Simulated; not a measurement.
in.yaml

```yaml
crystal:
  periodic: [false, false, false]
  atoms:
    - {symbol: Fe, position_ang: [0.000000, 0.000000, 0.000000]}
    - {symbol: N, position_ang: [0.000000, 0.000000, 1.727600]}
basis:
  gaussian: {orbitals: def2-mTZVP}
total_charge: 1
hamiltonian: {xc: r2scan}
correlation: {method: sc_nevpt2, electrons: outside_noble_gas, active_space: {window: {electrons: 2, orbitals: 2}}}
```

```sh
$ dft run in.yaml --threads 1 --pin off --events-out ev --progress --plain --max-ram 2393MiB
```

(1) What does the program do with this input?

Results:

(1) Refused. The input was made wrong on purpose (active space on a functional), so the run isn't a sound calculation of what was asked.
```
Error: invalid value for `correlation.active_space`: it starts from restricted Hartree–Fock orbitals; set hamiltonian.xc: hf without magnetization.spin_polarized
```

Time and hardware: the run behind this (2 atoms in its input) lasted 0.03 s of wall time on one thread of Arm Neoverse V1. The host was shared, so the time is rough. The program was a development build.
